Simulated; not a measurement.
# CH₄Al (doublet): inputs that go wrong at a displaced geometry (v2)

1 input is run for CH₄Al (doublet) as typed; the log has to tell whether the result can be used and what must change.

Program: an electronic-structure code, Gaussian basis. Level of theory: the settings change from run to run. These are calculated values, not measurements.

20 further runs of the same task are left out: 1 for a mislabelled method, 8 that didn't finish, 11 set aside as unsound or not needed.

### Step 1. The geometry

The geometry is a PBE0/def2-TZVP stationary point (not a proven minimum) with its atoms shifted at random (size 0.100 Å).

6 atoms, charge 0, spin multiplicity 2.

Atoms are counted from 1 here; the program's logs count them from 0.

Bond lengths: Al1–C2 1.962 Å, Al1–H3 1.594 Å, C2–H4 1.174 Å, C2–H5 1.122 Å, C2–H6 0.929 Å. Angles: C2–Al1–H3 117.4°, Al1–C2–H4 110.5°, Al1–C2–H5 109.1°, Al1–C2–H6 121.6°, H4–C2–H5 95.2°, H4–C2–H6 112.2°, H5–C2–H6 104.7°.

### Step 2. Try 1

in.yaml reads:

```yaml
crystal:
  periodic: [false, false, false]
  atoms:
    - {symbol: Al, position_ang: [0.050156, -0.096002, 0.690078]}
    - {symbol: C, position_ang: [-0.114718, 0.095185, -1.255168]}
    - {symbol: H, position_ang: [-0.038097, 1.230971, 1.567929]}
    - {symbol: H, position_ang: [0.045011, -0.940316, -1.785053]}
    - {symbol: H, position_ang: [0.822665, 0.562368, -1.658921]}
    - {symbol: H, position_ang: [-0.805229, 0.582631, -1.639955]}
basis:
  gaussian: {orbitals: STO-3G}
magnetization: {spin_polarized: false, initial_magnetization: 1}
correlation: {method: fci, electrons: valence}
symmetry: c1
output: {forces: true}
```

Command:

```console
> dft run in.yaml --threads 1 --pin off --events-out ev --progress --plain --max-ram 2393MiB
```

The program printed:

```text
Error: YAML parse error: error: line 14 column 1: unknown field `symmetry`, expected one of crystal, accuracy, basis, kpoints, hamiltonian, magnetization, projection, total_charge, correlation, batch, efield, external_charges, scf, relax, neb, saddle, md, ramp, phonons, dielectric, real_time, elastic, magnetic_configurations, gw, evaluate, workflow, output, checkpoint, execution
  --> <input>:14:1
   |
12 | magnetization: {spin_polarized: false, initial_magnetization: 1}
13 | correlation: {method: fci, electrons: valence}
14 | symmetry: c1
   | ^ unknown field `symmetry`, expected one of crystal, accuracy, basis, kpoints, hamiltonian, magnetization, projection, total_charge, correlation, batch, efield, external_charges, scf, relax, neb, saddle, md, ramp, phonons, dielectric, real_time, elastic, magnetic_configurations, gw, evaluate, workflow, output, checkpoint, execution
15 | output: {forces: true}
   |
```

Run time: 0.03 s. Hardware: 1 thread of Arm Neoverse V2, shared host.

Diagnosis: The run was refused. The input holds a key that the program doesn't read here. Fix: remove it or spell it as the reference does.

### Step 3. Summary

| try | level | ended | cause | time |
| --- | --- | --- | --- | --- |
| 1 | FCI/STO-3G | refused | the input holds a key that the program doesn't read here | 0.03 s |

1 refused.
